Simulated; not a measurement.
Species: C₂H₂, charge 0, multiplicity 3. 
Geometry from a B3LYP-D3(BJ)/def2-TZVP optimisation:
```xyz
4

C     -0.6725     0.0157    -0.0227
C      0.6186    -0.1710     0.2027
H     -1.1494     0.6555    -0.7689
H      1.4727     0.2762    -0.3112
```
Charge 0, spin multiplicity 3.

Basis-set convergence of Hartree-Fock and MP2 correlation energies (hartree) with the program. Frozen core in correlated methods unless marked; unrestricted references for open shells; no spin-orbit coupling. Non-relativistic.

```
basis    functions      E(HF)  E(corr, MP2)
-------  ---------  ---------  ------------
cc-pVDZ         38  -76.72961      -0.20729
cc-pVTZ         88  -76.74975      -0.25612
cc-pVQZ        170  -76.75474      -0.27332
```

Problem. Extrapolate the correlation energy of the two largest sets (X = 3 and 4) as X^-3.

Solution. E(corr) = (64·(-0.27332) - 27·(-0.25612))/37 = -0.2859 Eh, an estimate of the basis-set limit. The largest set recovers 95.6 % of it.
